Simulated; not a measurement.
AlH₃SSi, SMILES [AlH]1[SiH2][S]1, an active-space calculation

Program: the DFT code, driven from Python.

Run as a notebook:

```python
import dft as az
from ase import Atoms

atoms = Atoms(["Al", "Si", "S", "H", "H", "H"], positions=[
    [-1.2118, -0.6658, -0.3347],
    [0.7725, 0.2666, 0.412],
    [-0.8488, 1.6168, -0.0197],
    [-1.5823, -1.7807, -1.3619],
    [1.8645, 0.3472, -0.5923],
    [1.0481, 0.1518, 1.8505],
])
geometry = az.Crystal.molecule_from_ase(atoms)
```

```python
calc = geometry.calculation()
calc = calc.basis(gaussian="def2-SVP")
calc = calc.correlation(active_electrons=4, active_orbitals=4)
for method in ["sc_nevpt2"]:
    report = (calc if method is None else calc.correlation(method)).run().report
    space = report["configurations"]
    state = space["states"][0]
    print(method or "casscf", f"total {report['free_energy_ev'] / 27.211386246:.6f} Ha, active-space state {state['energy']['hartree']:.6f} Ha, mean field {report['reference_energy_ev'] / 27.211386246:.6f} Ha")
    print("  determinants", state["n_determinants"], " natural occupations", [round(n, 3) for n in space["natural_occupations"]])
```

    RunWarning: the results are in doubt because another end's mean lies 0.009 eV lower, and its corrected mean 0.002 eV higher
    sc_nevpt2 total -930.107476 Ha, active-space state -929.856685 Ha, mean field -929.829402 Ha
      determinants 36  natural occupations [1.984, 1.975, 0.025, 0.016]

What to keep in mind:
- Total energies depend on the basis set; only differences at equal settings carry meaning.
- Warnings are shown shortened and without file and line.
- The geometry is a force-field or estimated start, not a minimum of this method, and the basis set is short of its limit. The active space starts as a window about the frontier orbitals and is then optimised, not chosen by chemistry.
- A lower CASSCF solution was found and passed over, so the printed active-space state isn't the lowest.
- Run time: 11 s on 1 thread of Arm Neoverse V1 (shared host), peak memory 0.22 GiB.

(Lines on the test bed's own set-up are left out of the output.)
